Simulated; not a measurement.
`N=C(F)CCl`, relaxed with RKS PBE-D4/def2-SVP from a rough embedded geometry. The force threshold is 0.03 eV/Å; the program also tests the step.

Total charge 0; spin multiplicity 1.

Start:

```xyz
8

N     1.138    1.028    0.635
C     0.769   -0.030    0.052
F     1.745   -0.829   -0.314
C    -0.578   -0.474   -0.277
Cl   -1.744    0.873   -0.395
H     0.232    1.602    0.895
H    -0.620   -1.066   -1.169
H    -0.941   -1.104    0.573
```

(1) By how much does the energy fall, and how many steps does the optimiser take? (An estimate is asked.)

(2) Which bonds change most? (Best estimate.)

(3) Give the relaxed structure. (An estimate is asked.)

## Answers

(1) Computed: 31.15 kJ/mol, in 7 steps.

(2) The program gave: N1–H6 from 1.103 to 1.033 Å; C2–C4 from 1.456 to 1.513 Å; C2–F3 from 1.314 to 1.352 Å; C4–H7 from 1.071 to 1.109 Å.

(3) The program gave:
```xyz
8

N     1.168    1.119    0.572
C     0.764    0.008    0.145
F     1.640   -1.009   -0.012
C    -0.607   -0.485   -0.267
Cl   -1.865    0.774   -0.105
H     0.367    1.770    0.627
H    -0.577   -0.824   -1.322
H    -0.890   -1.353    0.363
```
